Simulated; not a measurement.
System: N$_{2}$, net charge 0, triplet state. 
Geometry from a B3LYP-D3(BJ)/def2-TZVP optimisation:
```xyz
2

N      0.0000     0.0000    -0.6362
N      0.0000     0.0000     0.6362
```
Charge 0, spin multiplicity 3.

Basis-set convergence of Hartree-Fock and CCSD correlation energies (hartree) with the program. Frozen core in correlated methods unless marked; unrestricted references for open shells; no spin-orbit coupling. No relativistic terms. The triplet is an excited state of N$_{2}$. In each basis the reference is the lowest UHF solution found, which is spin-contaminated (⟨S²⟩ about 2.3 against 2 for a pure triplet). The CCSD T1 diagnostic is large (about 0.07), and the energies hold for this reference only.

| basis | functions | E(HF) | E(corr, CCSD) |
|---|---|---|---|
| aug-cc-pVDZ | 46 | -108.76874 | -0.28169 |
| aug-cc-pVTZ | 92 | -108.78919 | -0.33303 |
| aug-cc-pVQZ | 160 | ___ | ___ |

Question: What belongs in the gaps?

Answer: 
- aug-cc-pVQZ, E(HF): -108.79551
- aug-cc-pVQZ, E(corr, CCSD): -0.34902
